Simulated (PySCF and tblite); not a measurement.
Results of a calculation; reference values are marked as such.
C5H8, numbered as in [CH:1]#[C:2][CH2:3][CH2:4][CH3:5].

The ensemble was built from 60 distance-geometry starts (ETKDG and KDG, MMFF94s, GFN2-xTB) and rests on GFN2-xTB geometries. Energies: PBE0-D3(BJ)/pcSseg-1 (IEF-PCM, chloroform), with GFN2-xTB thermal terms (modes under about 100 cm⁻¹ blended into free rotors). Symmetry numbers and mirror images are counted. Conformers within 3 kcal/mol (GFN2-xTB free energy) were kept, 10 at most. Run with PySCF (density fitting) and tblite.

Rotational constants are equilibrium values for the commonest isotopes; dipoles come from the energy level named and are polarised by its solvent model.

Torsions listed: C2–C3–C4–C5. Of a mirror pair one member is shown.

| conformer | shape | symmetry |
| --- | --- | --- |
| 1 | -65° | C1 (pair) |
| 2 | 180° | Cs |

**Question.** Give the rotational constants and dipole components.

**Answer.** 
```json
{"conformer": "1", "A (MHz)": "10034", "B (MHz)": "3236", "C (MHz)": "2698", "abs μa (D)": "0.88", "abs μb (D)": "0.46", "abs μc (D)": "0.04", "κ": "-0.85", "Ic−Ia−Ib (u Å²)": "-19.2"}
{"conformer": "2", "A (MHz)": "23395", "B (MHz)": "2274", "C (MHz)": "2156", "abs μa (D)": "1.05", "abs μb (D)": "0.18", "abs μc (D)": "0.00", "κ": "-0.99", "Ic−Ia−Ib (u Å²)": "-9.4"}
```

**Question.** Which type of transition is strongest for conformer 1?

**Answer.** a-type, since that component is clearly the largest; the top is near-prolate.

Timing: the calculation behind this (13 atoms in its input) took 41 s (wall time) on one thread of Arm Neoverse V2. The host was shared with other jobs.
